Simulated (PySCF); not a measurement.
## Choosing a basis for TDDFT

Compound: β–propiolactone, C3H4O2.
Geometry (PBE0-D3(BJ)/def2-SVP, Å), atoms numbered from 1 in this order:
```
atom  x, y, z in Å
O1     1.9338   -0.6767   -1.1472
C2     0.9104   -0.4493   -0.5948
C3     0.2751    0.7008    0.1741
C4    -0.9010   -0.2679    0.2871
O5    -0.1681   -1.2669   -0.4577
H6     0.7974    0.9584    1.1057
H7     0.1153    1.6086   -0.4236
H8    -1.8209    0.0203   -0.2414
H9    -1.1421   -0.6272    1.2978
```

TDDFT with PBE0 (PySCF), vertical singlets, core orbitals frozen in the response, spherical d and f functions. Geometry: PBE0-D3(BJ)/def2-SVP; no solvent, vibrations or thermal averaging.

Task: Compare 6-31G*, def2-SVP, def2-SVPD and def2-TZVP for this molecule.

Result: 

```
    basis  functions  diffuse  S1 (eV)  S2 (eV)  S3 (eV)  S4 (eV)  S5 (eV)  LUMO (eV)  α (au)
   6-31G*         78       no     6.05     8.15     8.75     9.33     9.51       0.50    33.3
 def2-SVP         90       no     6.06     8.14     8.61     8.72     9.10       0.33    33.5
def2-SVPD        138      yes     6.02     7.70     7.91     8.23     8.39      -0.02    40.6
def2-TZVP        179       no     6.03     7.92     8.08     8.59     8.63       0.13    38.8
```

States are compared by their number. Against the only diffuse basis here (def2-SVPD, itself not a converged limit), sets without diffuse functions differ by up to 0.04 eV in S1 and 1.12 eV in S5. State by state, the largest deviation of a set without diffuse functions is S1 0.04, S2 0.45, S3 0.84, S4 1.10, S5 1.12 eV. The same number needn't mean the same state in each row. Against def2-SVPD the polarisability deviates by -18% in 6-31G*, -18% in def2-SVP, -5% in def2-TZVP.

Wall times with 9 atoms in the input: TDDFT PBE0/6-31G*, 5.9 s; TDDFT PBE0/def2-SVP, 7.3 s; TDDFT PBE0/def2-TZVP, 17 s; TDDFT PBE0/def2-SVPD, 43 s. They ran on one thread of Intel Xeon Platinum 8375C (where recorded). This isn't a like-for-like benchmark. Some hosts were shared, so the times are rough.
